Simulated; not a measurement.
Gas-phase reaction in SMILES: CC (C2H6) -> CC (C2H6) as doublet, charge +1 + e-

Wanted: adiabatic ionisation energy (0 K, with zero-point energies), in eV. Conventions: dispersion terms only where a functional's name holds one; UHF or UKS for open shells; non-relativistic; spin-orbit terms left out. Ab initio and DFT rows: single points at B3LYP-D3(BJ) geometries, with unscaled harmonic terms from B3LYP/6-31G* at its own minima. The spin state of an ion or metal species was assumed, not searched.

| species | coefficient | E at HF/3-21G, Eh | E at PBE/def2-TZVPD, Eh | zero-point energy, kcal/mol |
|---|---|---|---|---|
| CC (C2H6) | -1 | -78.79358 | -79.73096 | 47.21 |
| CC (C2H6) as doublet, charge +1 | +1 | -78.36993 | -79.32194 | 40.14 |

 1 Eh = 27.2114 eV and 1 eV = 23.0605 kcal/mol.

Work the quantity out at each level.


- HF/3-21G: the sum of coefficient times E is 0.42365 Eh, or 11.528 eV; the thermal terms add -0.307. Result: 11.22 eV.
- PBE/def2-TZVPD: the sum of coefficient times E is 0.40902 Eh, or 11.130 eV; the thermal terms add -0.307. Result: 10.82 eV.
